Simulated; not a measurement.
Input for the program: R-CCSD(T)/aug-cc-pVDZ on C2H2 (SMILES C#C).

Input:
```yaml
crystal:
  periodic: [false, false, false]
  atoms:
    - {symbol: C, position_ang: [0.59922706, 0.01699189, -0.69717942]}
    - {symbol: C, position_ang: [-0.35211841, -0.06359447, 0.02537379]}
    - {symbol: H, position_ang: [1.43727515, 0.08577140, -1.34713562]}
    - {symbol: H, position_ang: [-1.18549028, -0.13471466, 0.68289286]}
basis:
  gaussian:
    orbitals: aug-cc-pVDZ
magnetization: {spin_polarized: false}
correlation: {method: ccsd_t, electrons: outside_noble_gas}
scf: {lower_state_search: off}
```

The head of its log:

```
WARN dft: RAYON_NUM_THREADS=1 ignored (pool sized by the plan → 1); use --threads N
Functional definition: HF
these checks for a lower state are left out or cut short: stability, starts, cluster_reference, orbital_swaps, neighbouring_geometries, increment
integrals: 0.04 GiB planned
648 factors; integrals over basis functions are off by at most 7.2e-4 eV
mean field: 0.09 GiB planned
mean field evaluation 1: about -2089.0856 eV, gradient 2.3e1 eV
mean field evaluation 2: about -2089.0858 eV, gradient 2.3e1 eV
mean field evaluation 4: about -2090.6043 eV, gradient 1.6e0 eV
mean field evaluation 8: about -2090.6142 eV, gradient 3.7e-5 eV
mean field -2090.61416206 eV, -76.8286533866 hartree, gradient 1.2e-6 eV, S^2 0.000000; 0 other end points of the search recorded, 0 dependent functions left out
2 core orbitals not correlated
reference -2090.61416206 eV, -76.8286533866 hartree; 5, 5 occupied and 57, 57 virtual orbitals, 648 factors
```

Problem. Give the final energy of this run.

Solution. -77.1190 hartree (reference determinant -76.8287, T1 diagnostic 0.012).
